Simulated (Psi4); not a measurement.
**C2 (SMILES [C]#[C]): wB97M-V/aug-cc-pVTZ**

What is the vertical electron affinity of C2 at wB97M-V/aug-cc-pVTZ? Input form: a Python script.

The results are computed with Psi4 1.11.

1 further run of the same task is left out (set aside as unsound or not needed).

**1. The structure to begin with**

C2 has 2 atoms, charge 0, and is taken as a singlet. SMILES: `[C]#[C]`. The coordinates come from a PBE0-D4/def2-TZVP relaxation.

Bond lengths: C1–C2 1.246 Å.

**2. The energy at wB97M-V/aug-cc-pVTZ**

c2.xyz reads:

```xyz
2
C2
C      0.000000     0.000000    -0.042700
C      0.000000     0.000000     1.203460
```

job.py reads:

```python
import psi4

psi4.set_memory(1600000000)
psi4.set_num_threads(1)
psi4.set_output_file('psi4.out', False)

with open('c2.xyz') as f:
    atoms = ''.join(f.readlines()[2:])
geom = psi4.geometry('0 1\n' + atoms + 'symmetry c1')

psi4.set_options({
    'basis': 'aug-cc-pVTZ',
    'puream': True,
    'e_convergence': 1e-09,
    'd_convergence': 1e-08,
    'scf_type': 'pk',
    'dft_radial_points': 99,
    'dft_spherical_points': 590,
})

E = psi4.energy('WB97M-V', molecule=geom)
print(f'total energy {E:.8f} hartree = {E * 27.211386:.5f} eV')
for k, v in sorted(psi4.core.scalar_variables().items()):
    print(f'{k:45s} {v:18.10f}')
```

On the command line:

```console
$ python job.py
```

psi4.out:

```text
Psi4 1.11 release

   => Loading Basis Set <=

    Name: AUG-CC-PVTZ
    Role: ORBITAL
    Keyword: BASIS

         ---------------------------------------------------------
                                   SCF
                              RKS Reference
                        1 Threads,   1525 MiB Core
         ---------------------------------------------------------

  ==> Geometry <==

    Molecular point group: c1
    Full point group: D_inf_h

    Geometry (in Angstrom), charge = 0, multiplicity = 1:

       Center              X                  Y                   Z               Mass
    ------------   -----------------  -----------------  -----------------  -----------------
         C            0.000000000000     0.000000000000    -0.623080000000    12.000000000000
         C            0.000000000000     0.000000000000     0.623080000000    12.000000000000

  Running in c1 symmetry.

  Rotational constants: A = ************  B =      1.80925  C =      1.80925 [cm^-1]
  Rotational constants: A = ************  B =  54239.83193  C =  54239.83193 [MHz]
  Nuclear repulsion =   15.287266148905440

  Charge       = 0
  Multiplicity = 1
  Electrons    = 12
  Nalpha       = 6
  Nbeta        = 6

  ==> Algorithm <==

  SCF Algorithm Type is PK.
  DIIS enabled.
  MOM disabled.
  Fractional occupation disabled.
  Guess Type is SAD.
  Energy threshold   = 1.00e-09
  Density threshold  = 1.00e-08
  Integral threshold = 1.00e-12

  ==> Primary Basis <==

  Basis Set: AUG-CC-PVTZ
    Blend: AUG-CC-PVTZ
    Number of shells: 28
    Number of basis functions: 92
    Number of Cartesian functions: 110
    Spherical Harmonics?: true
    Max angular momentum: 3

  ==> DFT Potential <==

   => LibXC <=

    Version 7.1.2

   => Composite Functional: WB97M-V <=

    wB97M-V Hyb-GGA Exchange-Correlation Functional

    Deriv               =              1
    GGA                 =           TRUE
    Meta                =           TRUE

    Exchange Hybrid     =           TRUE
    MP2 Hybrid          =          FALSE

   => Exchange-Correlation Functionals <=

    1.0000   wB97M-V exchange-correlation functional

   => Exact (HF) Exchange <=

    0.8500            HF,LR [omega = 0.3000]
    0.1500               HF

   => LibXC Density Thresholds  <==

    XC_HYB_MGGA_XC_WB97M_V:  1.00E-13

   => VV10 Non-Local Parameters <=

    VV10 B              =     6.0000E+00
    VV10 C              =     1.0000E-02

   => Molecular Quadrature <=

    Radial Scheme          =       TREUTLER
    Pruning Scheme         =           NONE
    Nuclear Scheme         =       TREUTLER

    Blocking Scheme        =         OCTREE
    BS radius alpha        =              1
    Pruning alpha          =              1
    Radial Points          =             99
    Spherical Points       =            590
    Total Points           =         115268
    Total Blocks           =            948
    Max Points             =            256
    Max Functions          =             92
    Weights Tolerance      =       1.00E-15

  ==> Integral Setup <==

  Using in-core PK algorithm.
   Calculation information:
      Number of atoms:                   2
      Number of AO shells:              28
      Number of primitives:             60
      Number of atomic orbitals:       110
      Number of basis functions:        92

      Integral cutoff                 1.00e-12
      Number of threads:                 1

  Performing in-core PK
  Using 27458343 doubles for integral storage.
  We computed 82621 shell quartets total.
  Whereas there are 82621 unique shell quartets.

  Computing range-separated integrals for PK
  We computed 82621 wK shell quartets total.
  Whereas there are 82621 wK unique shell quartets.

  ==> DiskJK: Disk-Based J/K Matrices <==

    J tasked:                  Yes
    K tasked:                  Yes
    wK tasked:                 Yes
    Omega:               3.000E-01
    Memory [MiB]:              546
    Schwarz Cutoff:          1E-12

  Cached 50.0% of DFT collocation blocks in 0.374 [GiB].

  Minimum eigenvalue in the overlap matrix is 7.0996637069E-05.
  Reciprocal condition number of the overlap matrix is 1.3800522365E-05.
    Using symmetric orthogonalization.

  ==> Pre-Iterations <==

  SCF Guess: Superposition of Atomic Densities via on-the-fly atomic UHF (no occupation information).

   -------------------------
    Irrep   Nso     Nmo
   -------------------------
     A         92      92
   -------------------------
    Total      92      92
   -------------------------

  ==> Iterations <==

                        Total Energy        Delta E     RMS |[F,P]|

   @RKS iter SAD:   -75.07040586713509   -7.50704e+01   0.00000e+00
   @RKS iter   1:   -75.82667303815221   -7.56267e-01   3.33094e-03 DIIS/ADIIS
   @RKS iter   2:   -75.86580830199635   -3.91353e-02   1.63763e-03 DIIS/ADIIS
   @RKS iter   3:   -75.87562041008890   -9.81211e-03   1.23441e-04 DIIS/ADIIS
   @RKS iter   4:   -75.87579619854993   -1.75788e-04   3.05300e-05 DIIS
   @RKS iter   5:   -75.87580404133372   -7.84278e-06   3.15067e-06 DIIS
   @RKS iter   6:   -75.87580412970073   -8.83670e-08   3.39654e-07 DIIS
   @RKS iter   7:   -75.87580413116989   -1.46916e-09   4.32007e-08 DIIS
   @RKS iter   8:   -75.87580413119332   -2.34337e-11   7.06648e-09 DIIS
  Energy and wave function converged.

  ==> Post-Iterations <==

   Electrons on quadrature grid:
      Ntotal   =   12.0000000134 ; deviation = 1.336e-08

    Orbital Energies [Eh]
    ---------------------

    Doubly Occupied:

       1A    -10.457286     2A    -10.455662     3A     -0.913628
       4A     -0.498594     5A     -0.426777     6A     -0.426777

    Virtual:

       7A     -0.173868     8A      0.043139     9A      0.064360
      10A      0.064815    11A      0.064815    12A      0.072289
      13A      0.072289    14A      0.101160    15A      0.128309
      16A      0.128309    17A      0.183163    18A      0.258595
      19A      0.258595    20A      0.301325    21A      0.325265
      22A      0.346369    23A      0.346369    24A      0.351336
      25A      0.351336    26A      0.358624    27A      0.358624
      28A      0.473100    29A      0.473100    30A      0.493899
      31A      0.504755    32A      0.695704    33A      0.695704
      34A      0.728958    35A      0.773214    36A      0.854806
      37A      0.854807    38A      0.921377    39A      0.921377
      40A      0.949162    41A      0.949162    42A      1.004660
      43A      1.004660    44A      1.038568    45A      1.106720
      46A      1.120893    47A      1.120893    48A      1.149450
      49A      1.149451    50A      1.187197    51A      1.187197
      52A      1.305709    53A      1.465052    54A      1.465052
      55A      1.548987    56A      1.548987    57A      1.567335
      58A      1.567338    59A      1.794513    60A      1.889556
      61A      2.114204    62A      2.114204    63A      2.736635
      64A      2.869777    65A      2.881583    66A      2.881584
      67A      2.888888    68A      2.889377    69A      2.889377
      70A      2.948984    71A      2.948984    72A      3.110711
      73A      3.110711    74A      3.256788    75A      3.256792
      76A      3.266391    77A      3.266396    78A      3.408623
      79A      3.408623    80A      3.431120    81A      3.431120
      82A      3.455579    83A      3.660107    84A      3.660107
      85A      3.894140    86A      3.894141    87A      4.501167
      88A      4.608869    89A      4.681157    90A      4.681157
      91A      7.239191    92A     14.850354

    Final Occupation by Irrep:
              A
    DOCC [     6 ]
    NA   [     6 ]
    NB   [     6 ]

  @RKS Final Energy:   -75.87580413119332

   => Energetics <=

    Nuclear Repulsion Energy =             15.2872661489054398
    One-Electron Energy =                -131.2460221946977015
    Two-Electron Energy =                  47.5420525348829202
    DFT Exchange-Correlation Energy =      -7.5093595418634003
    Empirical Dispersion Energy =           0.0000000000000000
    VV10 Nonlocal Energy =                  0.0502589215794154
    Total Energy =                        -75.8758041311933340

Computation Completed

Properties will be evaluated at   0.000000,   0.000000,   0.000000 [a0]

Properties computed using the SCF density matrix

 Multipole Moments:

 ------------------------------------------------------------------------------------
     Multipole            Electronic (a.u.)      Nuclear  (a.u.)        Total (a.u.)
 ------------------------------------------------------------------------------------

 L = 1.  Multiply by 2.5417464519 to convert [e a0] to [Debye]
 Dipole X            :         -0.0000000            0.0000000           -0.0000000
 Dipole Y            :         -0.0000000            0.0000000           -0.0000000
 Dipole Z            :         -0.0000000            0.0000000           -0.0000000
 Magnitude           :                                                    0.0000000

 ------------------------------------------------------------------------------------

	total time  =         25 seconds =       0.42 minutes
```

The script printed:

```text
total energy -75.87580413 hartree = -2064.68579 eV
CURRENT ENERGY                                    -75.8758041312
CURRENT REFERENCE ENERGY                          -75.8758041312
DD SOLVATION ENERGY                                 0.0000000000
DFT FUNCTIONAL TOTAL ENERGY                       -75.8758041312
DFT TOTAL ENERGY                                  -75.8758041312
DFT VV10 ENERGY                                     0.0502589216
DFT XC ENERGY                                      -7.5093595419
GRID ELECTRONS ALPHA                                6.0000000067
GRID ELECTRONS BETA                                 6.0000000067
GRID ELECTRONS TOTAL                               12.0000000134
NUCLEAR REPULSION ENERGY                           15.2872661489
ONE-ELECTRON ENERGY                              -131.2460221947
PCM POLARIZATION ENERGY                             0.0000000000
PE ENERGY                                           0.0000000000
SCF ITERATION ENERGY                              -75.8758041312
SCF ITERATIONS                                      8.0000000000
SCF TOTAL ENERGY                                  -75.8758041312
TWO-ELECTRON ENERGY                                47.5420525349
XC GRID RADIAL POINTS                              99.0000000000
XC GRID SPHERICAL POINTS                          590.0000000000
XC GRID TOTAL POINTS                           115268.0000000000
```

It took 27 s on 1 thread of Intel Xeon Platinum 8259CL at 2.50GHz (Skylake/Cascade Lake), shared host; peak memory 0.81 GiB.

[end of part 1 of 2]
